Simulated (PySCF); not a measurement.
Dipole moment of molecules with a metal or metalloid centre, at PBE and at B3LYP.

Values in D, from PySCF. Where two bases are given, the first is that of PBE. B3LYP is a level with its own limits.

| system | basis | PBE | B3LYP | PBE − B3LYP |
|---|---|---|---|---|
| C[Si](C)(O)S[Si](C)(O)O singlet | def2-SVP | 2.49 | 2.57 | -0.09 |
| Al(F)(H)(nPr) singlet | def2-TZVP | 1.93 | 1.95 | -0.02 |
| Al(F)(Me)(nBu) singlet | def2-SVP | 1.55 | 1.62 | -0.08 |
| Bi(OH)2(OMe) singlet | def2-TZVP | 0.99 | 1.16 | -0.17 |
| Mg(OMe)(NH2) singlet | def2-TZVP | 0.80 | 0.73 | 0.07 |
| Si(H)3(Me) singlet | def2-TZVP | 0.83 | 0.78 | 0.05 |
| Si(Cl)(GeH3)3 singlet | def2-TZVP | 1.24 | 1.32 | -0.07 |
| Ge(All)(H)3 singlet | def2-TZVP | 0.49 | 0.49 | 0.00 |
| In(Me)2(NH2) singlet | def2-TZVP | 0.15 | 0.26 | -0.11 |
| Ge(H)(OH)(OEt)2 singlet | def2-SVP | 0.61 | 0.71 | -0.10 |
| In(H)(OH)2(SH2) singlet | def2-TZVP | 2.20 | 2.47 | -0.27 |
| Bi(H)(F)2 singlet | def2-TZVP | 4.32 | 4.65 | -0.33 |
| Si(Cl)(F)2(iPr) singlet | def2-TZVP | 2.53 | 2.59 | -0.07 |
| Mg(Me)(OH) singlet | def2-TZVP | 0.12 | 0.19 | -0.07 |
| OB(O)S[Si](O)(O)O singlet | def2-TZVP | 3.07 | 3.21 | -0.14 |
| Ga(H)(Cl)(Me) singlet | def2-TZVP | 2.51 | 2.58 | -0.08 |
| Si(CF3)3(H) singlet | def2-TZVP | 1.36 | 1.59 | -0.23 |
| Si(Me)(OH)(OMe)(OEt) singlet | def2-SVP | 0.97 | 1.05 | -0.07 |
| B(All)(Me)2 singlet | def2-SVP | 0.67 | 0.62 | 0.05 |
| Ge(Vi)2(OMe)2 singlet | def2-SVP | 1.80 | 1.95 | -0.15 |
| [SiH3]c1ccc([Si](Cl)(Cl)Cl)cc1 singlet | def2-SVP | 1.56 | 1.63 | -0.07 |
| Si(GeH3)(Me)2(NMe2) singlet | def2-SVP | 1.83 | 1.88 | -0.05 |
| Si(H)2(SH)2 singlet | def2-TZVP | 0.21 | 0.15 | 0.07 |
| Si(Me)2(Vi)2 singlet | def2-SVP | 0.21 | 0.16 | 0.05 |

Task: What do these rows say about the size and sign of the difference from B3LYP?

Result: The mean difference from B3LYP is -0.08 D (median -0.07) and the mean absolute one 0.10 D (median 0.07); PBE lies above in 6 and below in 18 of 24 cases. It is closest for Ge(All)(H)3 singlet (0.00), Al(F)(H)(nPr) singlet (-0.02), B(All)(Me)2 singlet (0.05) and furthest off for Bi(H)(F)2 singlet (-0.33), In(H)(OH)2(SH2) singlet (-0.27), Si(CF3)3(H) singlet (-0.23).
